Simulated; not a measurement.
Input file:

```yaml
crystal:
  periodic: [false, false, false]
  atoms:
    - {symbol: B, position_ang: [0.000000, 0.000000, 0.000000]}
    - {symbol: H, position_ang: [0.000000, 0.000000, -1.179181]}
    - {symbol: H, position_ang: [0.000000, 0.000000, 1.179181]}
basis:
  gaussian: {orbitals: "6-31++G**"}
total_charge: 1
magnetization: {spin_polarized: true, initial_magnetization: 0}
hamiltonian: {xc: hf}
accuracy: high
output: {orbitals: {seedname: orbitals}}
```

```sh
$ dft run in.yaml --threads 1 --pin off --events-out ev --progress --plain --max-ram 2393MiB
```

(1) Roughly how long does this take on 1 thread of Arm Neoverse V2, shared host, and how much host memory?

```
536 factors; integrals over basis functions are off by at most 3.3e-9 eV
mean field evaluation 1: about -692.8684 eV, gradient 5.6e0 eV
mean field evaluation 2: about -692.8666 eV, gradient 5.6e0 eV
mean field evaluation 4: about -693.1684 eV, gradient 8.8e-2 eV
mean field evaluation 8: about -693.1685 eV, gradient 6.5e-9 eV
mean field -693.16848107 eV, -25.4734718330 hartree, gradient 2.6e-8 eV, S^2 0.000000; 0 other end points of the search recorded, 0 dependent functions left out
reference -693.16848107 eV, -25.4734718330 hartree; 3, 3 occupied and 28, 28 virtual orbitals, 536 factors
Total energy: -693.16848107 eV, -25.4734718330 hartree
```

Results:

(1) 0.12 s wall and 0.06 GiB.
